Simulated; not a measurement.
# C3H5FO2: an energy map over angle C3–O4–C5 and change of the bonds O4–C3, O4–C5, all alike

A grid of calculations on C₃H₅FO₂, SMILES O=CCOCF, to see where the energy is lowest and how it rises around there.

Computed with an electronic-structure code. Level: RKS PBE-D4/def2-SVP.

## Step 1: Starting geometry

SMILES `O=CCOCF`, 11 atoms, charge 0, spin multiplicity 1.

Atoms are counted from 1 here; the program's logs count them from 0.

Bond lengths: O1–C2 1.213 Å, C2–C3 1.519 Å, C2–H7 1.136 Å, C3–O4 1.409 Å, C3–H8 1.113 Å, C3–H9 1.118 Å, O4–C5 1.387 Å, C5–F6 1.389 Å, C5–H10 1.113 Å, C5–H11 1.110 Å. Angles: O1–C2–C3 125.0°, O1–C2–H7 121.9°, C3–C2–H7 113.1°, C2–C3–O4 114.8°, C2–C3–H8 107.8°, C2–C3–H9 108.1°, O4–C3–H8 107.7°, O4–C3–H9 112.4°, H8–C3–H9 105.7°, C3–O4–C5 114.8°, O4–C5–F6 110.9°, O4–C5–H10 112.4°, O4–C5–H11 106.2°, F6–C5–H10 107.5°, F6–C5–H11 108.8°, H10–C5–H11 111.1°.

Geometry (Å):

```xyz
11
charge 0, multiplicity 1
O     1.3376   -1.4237   -0.7357
C     1.2218   -1.0034    0.3957
C     0.0226   -0.2338    0.9216
O    -1.0691   -0.1617    0.0334
C    -0.9019    0.7209   -1.0238
F    -0.9203    2.0370   -0.5797
H     2.0346   -1.1495    1.1762
H    -0.3284   -0.7415    1.8472
H     0.3745    0.7769    1.2460
H     0.0607    0.5623   -1.5595
H    -1.7667    0.5594   -1.7010
```

This geometry comes from a loose relaxation at PBE in a small basis, which is not shown.

## Step 2: The minimum at this level

input.yaml reads:

```yaml
crystal:
  periodic: [false, false, false]
  atoms:
    - { symbol: O, position_ang: [1.337577, -1.423694, -0.735673] }
    - { symbol: C, position_ang: [1.221782, -1.003364, 0.395739] }
    - { symbol: C, position_ang: [0.022556, -0.233805, 0.921586] }
    - { symbol: O, position_ang: [-1.069058, -0.161698, 0.033409] }
    - { symbol: C, position_ang: [-0.901905, 0.720932, -1.023849] }
    - { symbol: F, position_ang: [-0.920332, 2.037034, -0.579708] }
    - { symbol: H, position_ang: [2.03463, -1.149505, 1.176156] }
    - { symbol: H, position_ang: [-0.328431, -0.741512, 1.847246] }
    - { symbol: H, position_ang: [0.374481, 0.776929, 1.24604] }
    - { symbol: H, position_ang: [0.060723, 0.562277, -1.559474] }
    - { symbol: H, position_ang: [-1.766723, 0.559405, -1.700972] }
basis:
  gaussian: { orbitals: def2-SVP }
hamiltonian:
  xc: pbe
  dispersion: d4
output:
  forces: true
relax:
  f_tol: 0.003
  max_steps: 120
```

Started as:

```console
dft run input.yaml --threads 1 --pin off --max-ram 2560MiB --backend cpu --events-out ev --progress --plain --runs-dir out
```

Log, shortened:

```text
Warning: RAYON_NUM_THREADS=1 ignored (pool sized by the plan → 1); use --threads N
[...]
Functional definition: PBE
[...]
1198 factors; their error is unknown
[...]
mean field -9984.02103792 eV, -366.9060057310 hartree, gradient 4.8e-5 eV, S^2 0.000000; 0 other end points of the search recorded, 0 dependent functions left out
[...]
reference -9984.02106588 eV, -366.9060067586 hartree; 24, 24 occupied and 85, 85 virtual orbitals, 1198 factors
relax step   1: F+E_penalty+E_count = -9984.20954622 eV  Δ(F+E_penalty+E_count) = +0.000e0 eV  max|allowed force component| = 1.384e-2 eV/Å  Δτ_max = 0.0000 Å  (29 SCF iters, accepted)
[...]
relax step   3: F+E_penalty+E_count = -9984.20956544 eV  Δ(F+E_penalty+E_count) = -7.024e-6 eV  max|allowed force component| = 5.154e-3 eV/Å  Δτ_max = 0.0012 Å  (23 SCF iters, accepted)
[...]
relax step   4: F+E_penalty+E_count = -9984.20956736 eV  Δ(F+E_penalty+E_count) = -1.916e-6 eV  max|allowed force component| = 1.915e-3 eV/Å  Δτ_max = 0.0008 Å  (21 SCF iters, accepted)
1198 factors; their error is unknown
mean field -9984.02105948 eV, -366.9060065232 hartree, gradient 2.3e-5 eV, S^2 0.000000; 1 other end points of the search recorded, 0 dependent functions left out
[...]
reference -9984.02108744 eV, -366.9060075507 hartree; 24, 24 occupied and 85, 85 virtual orbitals, 1198 factors
Total energy: -9984.20959532 eV, -366.9129350876 hartree
Atom 0 at     1.336139    -1.426611    -0.734842 Å, force    -0.001055     0.000016    -0.000077 eV/Å
Atom 1 at     1.221488    -1.004183     0.395800 Å, force     0.001339    -0.000489     0.000383 eV/Å
Atom 2 at     0.022693    -0.233831     0.921310 Å, force    -0.000968     0.000674    -0.001915 eV/Å
Atom 3 at    -1.068066    -0.162773     0.032647 Å, force     0.000264    -0.000707    -0.001239 eV/Å
Atom 4 at    -0.901690     0.721142    -1.023853 Å, force    -0.001682    -0.000402     0.001895 eV/Å
Atom 5 at    -0.923124     2.036612    -0.577533 Å, force    -0.000146     0.001236    -0.000201 eV/Å
Atom 6 at     2.034808    -1.149119     1.175806 Å, force     0.000497    -0.000176     0.000180 eV/Å
Atom 7 at    -0.328058    -0.739989     1.848065 Å, force    -0.000170     0.000847    -0.000310 eV/Å
Atom 8 at     0.375018     0.777356     1.244412 Å, force     0.000263    -0.000304     0.000684 eV/Å
Atom 9 at     0.061586     0.565337    -1.559088 Å, force     0.001178    -0.000199     0.000210 eV/Å
Atom 10 at    -1.765494     0.559059    -1.702223 Å, force     0.000479    -0.000495     0.000388 eV/Å
Dipole moment:     0.106725     0.005637     0.327337 e Å
```

Wall time 14 s (1 thread of Arm Neoverse V2, shared host); peak memory 0.14 GiB.

Energy and force along the way:

```
step  energy from step 1 (eV)  largest force component (eV/Å)
   1                   0.0000                          0.0138
   2                   0.0000                          0.0097
   3                   0.0000                          0.0052
   4                   0.0000                          0.0019
```

Bond lengths before and after, largest changes first:

```
 bond  before (Å)  after (Å)  change (Å)
C3–O4       1.409      1.409      -0.000
O4–C5       1.387      1.388      +0.000
C3–H9       1.118      1.118      +0.000
C5–F6       1.389      1.389      +0.000
C3–H8       1.113      1.113      +0.000
C2–H7       1.136      1.136      -0.000
O1–C2       1.213      1.212      -0.000
C2–C3       1.519      1.519      -0.000
```

## Step 3: The grid

- angle C3–O4–C5: 11 values from 69.8 to 159.8 °
- change of the bonds O4–C3, O4–C5, all alike: 11 values from −0.154 to 0.238 Å

Nothing else is relaxed (all other coordinates rigid). Energies count from the relaxed molecule at the same level. Points are written as (first, second).

Below, 3 of the grid's runs; all are launched alike.

## Step 4: Point (114.8°, 0.003 Å)

input.yaml reads:

```yaml
crystal:
  periodic: [false, false, false]
  atoms:
    - { symbol: O, position_ang: [1.338463, -1.426756, -0.732957] }
    - { symbol: C, position_ang: [1.223816, -1.004326, 0.397684] }
    - { symbol: C, position_ang: [0.02502, -0.233976, 0.923197] }
    - { symbol: O, position_ang: [-1.068066, -0.162773, 0.032647] }
    - { symbol: C, position_ang: [-0.901322, 0.723056, -1.026134] }
    - { symbol: F, position_ang: [-0.922754, 2.038524, -0.579811] }
    - { symbol: H, position_ang: [2.037139, -1.149257, 1.177686] }
    - { symbol: H, position_ang: [-0.325725, -0.740133, 1.849955] }
    - { symbol: H, position_ang: [0.377343, 0.777213, 1.246296] }
    - { symbol: H, position_ang: [0.061955, 0.567248, -1.561365] }
    - { symbol: H, position_ang: [-1.765124, 0.560977, -1.704509] }
basis:
  gaussian: { orbitals: def2-SVP }
hamiltonian:
  xc: pbe
  dispersion: d4
output:
  forces: true
```

Started as:

```console
dft run input.yaml --threads 1 --pin off --max-ram 2560MiB --backend cpu --events-out ev --progress --plain --runs-dir out
```

Log, shortened:

```text
Warning: RAYON_NUM_THREADS=1 ignored (pool sized by the plan → 1); use --threads N
[...]
[... 1 set-up line as earlier in the session ...]
[...]
1198 factors; their error is unknown
[...]
mean field -9984.02084778 eV, -366.9059987436 hartree, gradient 4.8e-5 eV, S^2 0.000000; 0 other end points of the search recorded, 0 dependent functions left out
[...]
reference -9984.02087575 eV, -366.9059997716 hartree; 24, 24 occupied and 85, 85 virtual orbitals, 1198 factors
Total energy: -9984.20925913 eV, -366.9129227331 hartree
Atom 0 at     1.338463    -1.426756    -0.732957 Å, force     0.000541     0.001203     0.000948 eV/Å
Atom 1 at     1.223816    -1.004326     0.397684 Å, force    -0.007638     0.001428    -0.006629 eV/Å
Atom 2 at     0.025020    -0.233976     0.923197 Å, force    -0.057542     0.012462    -0.062009 eV/Å
Atom 3 at    -1.068066    -0.162773     0.032647 Å, force     0.076350     0.051453    -0.016273 eV/Å
Atom 4 at    -0.901322     0.723056    -1.026134 Å, force     0.000699    -0.041032     0.079483 eV/Å
Atom 5 at    -0.922754     2.038524    -0.579811 Å, force    -0.000353    -0.014535    -0.001144 eV/Å
Atom 6 at     2.037139    -1.149257     1.177686 Å, force    -0.000001     0.000045     0.000888 eV/Å
Atom 7 at    -0.325725    -0.740133     1.849955 Å, force    -0.007455     0.001505    -0.005481 eV/Å
Atom 8 at     0.377343     0.777213     1.246296 Å, force    -0.004332    -0.000382    -0.003431 eV/Å
Atom 9 at     0.061955     0.567248    -1.561365 Å, force     0.000766    -0.005628     0.005580 eV/Å
Atom 10 at    -1.765124     0.560977    -1.704509 Å, force    -0.001035    -0.006518     0.008070 eV/Å
Dipole moment:     0.108106     0.006975     0.326701 e Å
```

Run time: 3 s. Hardware: 1 thread of Arm Neoverse V2, shared host; peak memory 0.13 GiB.

On the map this point reads 0.0003 eV.

## Step 5: Point (150.8°, −0.154 Å)

input.yaml reads:

```yaml
crystal:
  periodic: [false, false, false]
  atoms:
    - { symbol: O, position_ang: [1.132657, -1.721677, -0.489856] }
    - { symbol: C, position_ang: [0.820223, -1.405276, 0.63807] }
    - { symbol: C, position_ang: [-0.334099, -0.486043, 0.997604] }
    - { symbol: O, position_ang: [-1.068066, -0.162773, 0.032647] }
    - { symbol: C, position_ang: [-1.273667, 0.493504, -0.991351] }
    - { symbol: F, position_ang: [-1.440456, 1.839865, -0.691995] }
    - { symbol: H, position_ang: [1.392515, -1.777982, 1.546076] }
    - { symbol: H, position_ang: [-0.969068, -1.012461, 1.744461] }
    - { symbol: H, position_ang: [0.084454, 0.403682, 1.530736] }
    - { symbol: H, position_ang: [-0.436695, 0.414345, -1.72064] }
    - { symbol: H, position_ang: [-2.218406, 0.103346, -1.42478] }
basis:
  gaussian: { orbitals: def2-SVP }
hamiltonian:
  xc: pbe
  dispersion: d4
output:
  forces: true
```

Started as:

```console
dft run input.yaml --threads 1 --pin off --max-ram 2560MiB --backend cpu --events-out ev --progress --plain --runs-dir out
```

Log, shortened:

```text
Warning: RAYON_NUM_THREADS=1 ignored (pool sized by the plan → 1); use --threads N
[...]
[... 1 set-up line as earlier in the session ...]
[...]
1198 factors; their error is unknown
[...]
mean field -9982.44605212 eV, -366.8481260704 hartree, gradient 3.6e-5 eV, S^2 0.000000; 0 other end points of the search recorded, 0 dependent functions left out
[...]
reference -9982.44607922 eV, -366.8481270665 hartree; 24, 24 occupied and 85, 85 virtual orbitals, 1198 factors
Total energy: -9982.63000944 eV, -366.8548863773 hartree
Atom 0 at     1.132657    -1.721677    -0.489856 Å, force    -0.206197     0.098522    -0.096105 eV/Å
Atom 1 at     0.820223    -1.405276     0.638070 Å, force     0.508859    -0.125574     0.429321 eV/Å
Atom 2 at    -0.334099    -0.486043     0.997604 Å, force     3.755901    -0.943470     4.006370 eV/Å
Atom 3 at    -1.068066    -0.162773     0.032647 Å, force    -4.136472    -3.207153     1.270642 eV/Å
Atom 4 at    -1.273667     0.493504    -0.991351 Å, force    -0.304547     3.131187    -5.333124 eV/Å
Atom 5 at    -1.440456     1.839865    -0.691995 Å, force    -0.121211     0.800883    -0.132729 eV/Å
Atom 6 at     1.392515    -1.777982     1.546076 Å, force     0.009205    -0.038816    -0.003336 eV/Å
Atom 7 at    -0.969068    -1.012461     1.744461 Å, force     0.260284    -0.254421     0.586194 eV/Å
Atom 8 at     0.084454     0.403682     1.530736 Å, force     0.363523     0.001231     0.394820 eV/Å
Atom 9 at    -0.436695     0.414345    -1.720640 Å, force     0.119300     0.223090    -0.496249 eV/Å
Atom 10 at    -2.218406     0.103346    -1.424780 Å, force    -0.248646     0.314520    -0.625805 eV/Å
Dipole moment:    -0.066045    -0.134818     0.403056 e Å
```

Wall time 2.5 s (1 thread of Arm Neoverse V2, shared host); peak memory 0.13 GiB.

On the map this point reads 1.58 eV.

## Step 6: Point (150.8°, 0.120 Å)

input.yaml reads:

```yaml
crystal:
  periodic: [false, false, false]
  atoms:
    - { symbol: O, position_ang: [1.292936, -1.79227, -0.279135] }
    - { symbol: C, position_ang: [0.980501, -1.47587, 0.84879] }
    - { symbol: C, position_ang: [-0.17382, -0.556636, 1.208325] }
    - { symbol: O, position_ang: [-1.068066, -0.162773, 0.032647] }
    - { symbol: C, position_ang: [-1.319338, 0.639283, -1.218812] }
    - { symbol: F, position_ang: [-1.486127, 1.985644, -0.919456] }
    - { symbol: H, position_ang: [1.552794, -1.848575, 1.756797] }
    - { symbol: H, position_ang: [-0.808789, -1.083055, 1.955182] }
    - { symbol: H, position_ang: [0.244733, 0.333088, 1.741457] }
    - { symbol: H, position_ang: [-0.482366, 0.560124, -1.948102] }
    - { symbol: H, position_ang: [-2.264076, 0.249125, -1.652242] }
basis:
  gaussian: { orbitals: def2-SVP }
hamiltonian:
  xc: pbe
  dispersion: d4
output:
  forces: true
```

Started as:

```console
dft run input.yaml --threads 1 --pin off --max-ram 2560MiB --backend cpu --events-out ev --progress --plain --runs-dir out
```

Log, shortened:

```text
Warning: RAYON_NUM_THREADS=1 ignored (pool sized by the plan → 1); use --threads N
[...]
[... 1 set-up line as earlier in the session ...]
[...]
1198 factors; their error is unknown
[...]
mean field -9982.64693846 eV, -366.8555085074 hartree, gradient 6.9e-5 eV, S^2 0.000000; 0 other end points of the search recorded, 0 dependent functions left out
[...]
reference -9982.64696862 eV, -366.8555096155 hartree; 24, 24 occupied and 85, 85 virtual orbitals, 1198 factors
Total energy: -9982.81409643 eV, -366.8616514495 hartree
Atom 0 at     1.292936    -1.792270    -0.279135 Å, force    -0.004345     0.027805     0.161740 eV/Å
Atom 1 at     0.980501    -1.475870     0.848790 Å, force    -0.170359     0.199675    -0.526738 eV/Å
Atom 2 at    -0.173820    -0.556636     1.208325 Å, force    -0.564112     1.502084    -2.636654 eV/Å
Atom 3 at    -1.068066    -0.162773     0.032647 Å, force    -0.821951    -0.548946     0.144708 eV/Å
Atom 4 at    -1.319338     0.639283    -1.218812 Å, force     1.825138    -0.186149     2.739927 eV/Å
Atom 5 at    -1.486127     1.985644    -0.919456 Å, force     0.035958    -0.757065    -0.131557 eV/Å
Atom 6 at     1.552794    -1.848575     1.756797 Å, force    -0.056904     0.015503     0.072916 eV/Å
Atom 7 at    -0.808789    -1.083055     1.955182 Å, force    -0.326087     0.069811    -0.257569 eV/Å
Atom 8 at     0.244733     0.333088     1.741457 Å, force    -0.031618     0.027759    -0.129493 eV/Å
Atom 9 at    -0.482366     0.560124    -1.948102 Å, force     0.125820    -0.131857     0.156662 eV/Å
Atom 10 at    -2.264076     0.249125    -1.652242 Å, force    -0.011541    -0.218621     0.406058 eV/Å
Dipole moment:     0.003723    -0.040352     0.335423 e Å
```

Wall time 2.6 s (1 thread of Arm Neoverse V2, shared host); peak memory 0.13 GiB.

On the map this point reads 1.40 eV.

## Step 7: All points together

121 points were computed. Energies in eV, from the relaxed molecule at the same level:

| change of the bonds O4–C3, O4–C5, all alike (Å) ↓, angle C3–O4–C5 (°) → | 69.8 | 78.8 | 87.8 | 96.8 | 105.8 | 114.8 | 123.8 | 132.8 | 141.8 | 150.8 | 159.8 |
| --- | --- | --- | --- | --- | --- | --- | --- | --- | --- | --- | --- |
| 0.238 | 4.14 | 2.42 | 1.64 | 1.31 | 1.23 | 1.30 | 1.48 | 1.74 | 2.05 | 2.39 | 2.71 |
| 0.199 | 4.24 | 2.32 | 1.42 | 1.03 | 0.92 | 0.98 | 1.15 | 1.40 | 1.71 | 2.04 | 2.35 |
| 0.159 | 4.43 | 2.27 | 1.25 | 0.79 | 0.64 | 0.67 | 0.83 | 1.08 | 1.38 | 1.70 | 2.00 |
| 0.120 | 4.71 | 2.30 | 1.14 | 0.60 | 0.40 | 0.41 | 0.56 | 0.79 | 1.09 | 1.40 | 1.69 |
| 0.081 | 5.10 | 2.42 | 1.10 | 0.47 | 0.22 | 0.20 | 0.33 | 0.55 | 0.83 | 1.13 | 1.41 |
| 0.042 | 5.64 | 2.65 | 1.15 | 0.42 | 0.11 | 0.06 | 0.16 | 0.37 | 0.64 | 0.92 | 1.19 |
| 0.003 | 6.34 | 3.01 | 1.31 | 0.47 | 0.10 | 0.00 | 0.08 | 0.26 | 0.52 | 0.79 | 1.04 |
| −0.036 | 7.23 | 3.54 | 1.62 | 0.65 | 0.20 | 0.05 | 0.10 | 0.26 | 0.50 | 0.75 | 0.99 |
| −0.075 | 8.36 | 4.27 | 2.11 | 0.98 | 0.44 | 0.24 | 0.25 | 0.39 | 0.61 | 0.85 | 1.07 |
| −0.115 | 9.81 | 5.28 | 2.83 | 1.54 | 0.89 | 0.63 | 0.59 | 0.70 | 0.89 | 1.11 | 1.32 |
| −0.154 | 11.56 | 6.56 | 3.82 | 2.34 | 1.57 | 1.23 | 1.14 | 1.22 | 1.38 | 1.58 | 1.77 |

On the same grid, largest force on an atom (eV/Å):

```
change of the bonds O4–C3, O4–C5, all alike (Å) ↓, angle C3–O4–C5 (°) →  69.8  78.8  87.8  96.8  105.8  114.8  123.8  132.8  141.8  150.8  159.8
                                                                  0.238   7.7   7.5   6.9   6.0    4.8    3.6    3.2    3.4    3.6    3.7    3.6
                                                                  0.199   7.4   7.2   6.6   5.7    4.6    3.3    3.1    3.4    3.6    3.6    3.6
                                                                  0.159   6.8   6.8   6.2   5.3    4.2    3.0    3.0    3.2    3.4    3.5    3.5
                                                                  0.120   7.0   6.2   5.7   4.8    3.7    2.6    2.7    3.0    3.2    3.3    3.3
                                                                  0.081   8.2   5.3   4.9   4.1    3.1    2.0    2.2    2.6    2.8    2.9    2.9
                                                                  0.042   9.7   5.4   3.8   3.1    2.2    1.1    1.6    2.0    2.3    2.4    2.4
                                                                  0.003  11.5   6.7   3.9   2.2    1.0    0.1    0.8    1.4    1.9    1.9    1.7
                                                                 −0.036  13.7   8.4   5.3   3.3    2.1    1.3    1.9    2.4    2.6    2.4    1.9
                                                                 −0.075  16.3  10.5   7.1   5.1    3.8    3.0    3.5    3.7    3.6    3.2    2.3
                                                                 −0.115  19.6  13.3   9.6   7.5    6.1    5.4    5.5    5.4    5.0    4.2    3.4
                                                                 −0.154  23.4  16.7  12.8  10.5    9.1    8.2    8.0    7.5    6.6    6.2    5.9
```

On the same grid, dipole moment (D):

| change of the bonds O4–C3, O4–C5, all alike (Å) ↓, angle C3–O4–C5 (°) → | 69.8 | 78.8 | 87.8 | 96.8 | 105.8 | 114.8 | 123.8 | 132.8 | 141.8 | 150.8 | 159.8 |
| --- | --- | --- | --- | --- | --- | --- | --- | --- | --- | --- | --- |
| 0.238 | 2.43 | 2.23 | 2.06 | 1.91 | 1.79 | 1.68 | 1.58 | 1.51 | 1.46 | 1.45 | 1.50 |
| 0.199 | 2.35 | 2.15 | 2.00 | 1.87 | 1.76 | 1.67 | 1.59 | 1.53 | 1.50 | 1.51 | 1.56 |
| 0.159 | 2.26 | 2.08 | 1.94 | 1.82 | 1.73 | 1.66 | 1.60 | 1.56 | 1.55 | 1.56 | 1.63 |
| 0.120 | 2.18 | 2.00 | 1.88 | 1.78 | 1.71 | 1.65 | 1.61 | 1.59 | 1.59 | 1.62 | 1.69 |
| 0.081 | 2.10 | 1.92 | 1.82 | 1.74 | 1.68 | 1.65 | 1.63 | 1.62 | 1.64 | 1.68 | 1.76 |
| 0.042 | 2.02 | 1.84 | 1.76 | 1.70 | 1.67 | 1.65 | 1.65 | 1.66 | 1.69 | 1.75 | 1.82 |
| 0.003 | 1.95 | 1.76 | 1.70 | 1.67 | 1.65 | 1.65 | 1.67 | 1.70 | 1.75 | 1.81 | 1.89 |
| −0.036 | 1.88 | 1.68 | 1.64 | 1.64 | 1.64 | 1.67 | 1.70 | 1.75 | 1.81 | 1.87 | 1.95 |
| −0.075 | 1.82 | 1.60 | 1.59 | 1.61 | 1.64 | 1.69 | 1.74 | 1.80 | 1.87 | 1.94 | 2.01 |
| −0.115 | 1.77 | 1.52 | 1.53 | 1.59 | 1.65 | 1.72 | 1.78 | 1.86 | 1.93 | 2.00 | 2.07 |
| −0.154 | 1.73 | 1.46 | 1.49 | 1.58 | 1.67 | 1.76 | 1.84 | 1.92 | 2.00 | 2.07 | 2.12 |

## Step 8: Summary of results

```
                       quantity                                                                            value
                   lowest point                                                     (114.8°, 0.003 Å), 0.0003 eV
         highest computed point                                     (69.8°, −0.154 Å), 11.56 eV above the lowest
largest force on an atom (eV/Å)   0.1 at (114.8°, 0.003 Å) to 23.4 at (69.8°, −0.154 Å); 0.1 at the lowest point
              dipole moment (D)  1.45 at (150.8°, 0.238 Å) to 2.43 at (69.8°, 0.238 Å); 1.65 at the lowest point
        time for the whole task                                                 9.8 min on 1 thread, shared host
```

**Reading.** The lowest computed point is at (114.8°, 0.003 Å), 0.0003 eV from the relaxed molecule at the same level. The grid is coarse, so the true minimum lies between grid points and may sit elsewhere than the lowest one. It is the only kind of minimum in the scanned range. The highest computed point, (69.8°, −0.154 Å), lies 11.56 eV above the lowest. Round the minimum the valley is somewhat tilted: raising angle C3–O4–C5 shifts the best value of the second coordinate downwards (coupling k₁₂/√(k₁₁k₂₂) about 0.3).
